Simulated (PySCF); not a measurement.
Several orderings of computed values.

Species are written as SMILES; each is one conformer at its optimised geometry, gas phase (atoms past krypton carry core potentials, spin–orbit coupling is left out). Electronic properties by PySCF.

Dipoles, sizes and rotational constants follow the conformer. The torsions of the flexible species, by atom-mapped SMILES:
- `[NH2+:1]=[CH:2][NH:3][CH2:4][c:5]1[cH:6][cH:7][cH:8][cH:9][cH:10]1`: N1–C2–N3–C4 3°, C2–N3–C4–C5 -46°, N3–C4–C5–C6 123°
- `[CH:1]1=[CH:2][C:3]1=[CH:4][c:5]1[cH:6][cH:7][cH:8][cH:9][cH:10]1`: C3–C4–C5–C6 180°
- `[CH3:1][NH:2][B:3]([NH2:4])[NH2:5]`: C1–N2–B3–N4 176°, H–N4–B3–N2 179°, H–N4–B3–N2 -18°, H–N5–B3–N2 -21°, H–N5–B3–N2 178°
- `[CH:1]#[C:2][SiH2:3][AsH2:4]`: H–As4–Si3–C2 -167°, H–As4–Si3–C2 -74°
- `[CH+:1]=[C:2][c:3]1[cH:4][cH:5][cH:6][cH:7][c:8]1[CH:9]=[CH2:10]`: C7–C8–C9–C10 0°
- `[CH3:1][O:2][c:3]1[n:4][n:5][s:6][c:7]1[F:8]`: C1–O2–C3–N4 0°
- `[SiH3:1][CH2:2][c:3]1[cH:4][cH:5][s:6][n:7]1`: Si1–C2–C3–C4 -85°

The conformers of `FC[C@H]1CC[SiH2]N1` aren't listed.

(1) Rank by HOMO–LUMO gap, lowest first (B3LYP/def2-SVPD at PBE0-D3(BJ)/def2-SVP geometries).
A. `CNB(N)N`
B. `[NH2+]=CNCc1ccccc1`
C. `C[c]12->[Hf+]345([Cl])([Cl])([Cl])<-[cH]1[cH]->3[c-]->4(C)[cH]->52`
D. `CC[c-]12->[Hf+]345([Cl])([Cl])([Cl])<-[cH]([cH]->3[cH]->41)[cH]->52`
E. `C1=CC1=Cc1ccccc1`

(2) Rank by smallest rotational constant, highest first (PBE0-D3(BJ)/def2-SVP).
A. `[CH+]=[C]c1ccccc1C=C` [radical]
B. `c1ccc2ccccc2c1` [SMILES of the parent framework; charge -1 and doublet state]
C. `C#C[SiH2][AsH2]`
D. `C1(=Cc2ccccc2)C=C1`
E. `CNB(N)N`

(3) Rank by HOMO energy, lowest first (B3LYP/def2-SVPD at PBE0-D3(BJ)/def2-SVP geometries).
A. `C[c]12->[Hf+]345([Cl])([Cl])([Cl])<-[cH]1[cH]->3[c-]->4(C)[cH]->52`
B. `[NH2+]=CNCC1=CC=CC=C1`
C. `N(C)B(N)N`
D. `CC[c-]12->[Hf+]345([Cl])([Cl])([Cl])<-[cH]([cH]->3[cH]->41)[cH]->52`
E. `C1=CC1=Cc1ccccc1`

(4) Rank by lowest triplet excitation (Tamm–Dancoff), lowest first (TDA wB97X-D/def2-SVPD at GFN2-xTB geometries).
A. `COc1nnsc1F`
B. `Fc1cc[s+]cc1`
C. `[SiH3]Cc1ccsn1`
D. `FC[C@H]1CC[SiH2]N1`

(5) Give the two extremes of that set in kJ/mol.

(6) Rank by lowest singlet excitation, lowest first (TDDFT B3LYP/def2-SVPD at PBE0-D3(BJ)/def2-SVP geometries).
A. `C1=CC1=Cc1ccccc1`
B. `CNB(N)N`
C. `CC[c-]12->[Hf+]345([Cl])([Cl])([Cl])<-[cH]([cH]->3[cH]->41)[cH]->52`
D. `[NH2+]=CNCc1ccccc1`

(7) Rank by static isotropic polarisability, lowest first (B3LYP/def2-SVPD at PBE0-D3(BJ)/def2-SVP geometries).
A. `CNB(N)N`
B. `CC[c-]12->[Hf+]345([Cl])([Cl])([Cl])<-[cH]([cH]->3[cH]->41)[cH]->52`
C. `C1=CC1=Cc1ccccc1`
D. `[NH2+]=CNCc1ccccc1`

Answers

(1) E (4.10 eV), B (5.15 eV), C (5.41 eV), D (5.57 eV), A (6.02 eV).

(2) E (2.587 GHz), C (1.333 GHz), B (0.869 GHz), A (0.771 GHz), D (0.648 GHz).

(3) B (-10.78 eV), D (-7.52 eV), A (-7.30 eV), C (-5.99 eV), E (-5.30 eV).

(4) A (3.24 eV), B (3.65 eV), C (4.10 eV), D (6.00 eV).

(5) `COc1nnsc1F`: 313 kJ/mol; `FC[C@H]1CC[SiH2]N1`: 579 kJ/mol.

(6) A (3.31 eV), D (4.40 eV), C (4.57 eV), B (5.10 eV).

(7) A (54.7 au), D (101.6 au), C (123.6 au), B (156.2 au).

Wall-clock times: TDDFT wB97X-D/def2-SVPD (4 runs, 11 to 17 atoms), 28 to 66 s each; PBE0-D3(BJ)/def2-SVP geometry optimisation (5 runs, 9 to 18 atoms), 25 s to 3.6 min each; TDDFT B3LYP/def2-SVPD (5 runs, 13 to 21 atoms), 13 s to 6.8 min each. They ran on one thread of various AMD EPYC and Arm Neoverse processors (where recorded). Each time covers all that its run computed. Some hosts were shared, so the times are rough.
